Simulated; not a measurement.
Input file for the program: R-r2SCAN/def2-TZVPPD on CH6Si (SMILES C[SiH3]) with ghost functions, monomers drawn apart or pushed together. Files ending in .json are basis or fitting sets from the Basis Set Exchange.

Input:
```yaml
crystal:
  periodic: [false, false, false]
  atoms:
    - {symbol: C, position_ang: [-1.51081463, -0.93816930, 6.48953401]}
    - {symbol: Si, position_ang: [-0.64478942, 0.71229533, 6.29261265]}
    - {symbol: H, position_ang: [-1.51495603, -1.48272505, 5.54442530]}
    - {symbol: H, position_ang: [-2.54539587, -0.79854602, 6.80820233]}
    - {symbol: H, position_ang: [-1.00764927, -1.55431179, 7.23692529]}
    - {symbol: H, position_ang: [0.76189522, 0.52233507, 5.86093166]}
    - {symbol: H, position_ang: [-0.63764151, 1.45727029, 7.57603903]}
    - {symbol: H, position_ang: [-1.32840692, 1.54940105, 5.27620725]}
basis:
  gaussian:
    orbitals: def2-TZVPPD.json
    ghost_atoms:
      - {symbol: C, position_ang: [0.50698490, -0.51613621, 0.12668208]}
      - {symbol: O, position_ang: [1.02715108, 0.04598754, -0.69681526]}
hamiltonian:
  xc: {name: r2SCAN}
scf: {lower_state_search: off}
```

The log:

```
Functional definition: r2SCAN
[...]
these checks for a lower state are left out or cut short: stability, starts, cluster_reference, orbital_swaps, neighbouring_geometries, increment
integrals: 0.16 GiB planned
1171 factors; their error is unknown
mean field: 1.14 GiB planned
mean field evaluation 1: about -9005.1503 eV, gradient 5.4e1 eV
mean field evaluation 2: about -8999.6224 eV, gradient 6.5e1 eV
mean field evaluation 4: about -9011.7122 eV, gradient 1.4e0 eV
mean field evaluation 8: about -9011.6905 eV, gradient 4.6e-1 eV
mean field evaluation 16: about -9011.6908 eV, gradient 7.9e-6 eV
mean field -9011.69075647 eV, -331.1735269569 hartree, gradient 7.9e-6 eV, S^2 0.000000; 0 other end points of the search recorded, 0 dependent functions left out
reference -9011.69076897 eV, -331.1735274163 hartree; 13, 13 occupied and 251, 251 virtual orbitals, 1171 factors
Total energy: -9011.69076897 eV, -331.1735274163 hartree
Checks for a lower state left out: stability, starts, cluster_reference, orbital_swaps, neighbouring_geometries, increment
```

The run converged.

Cost: around 3 core-seconds (rough).
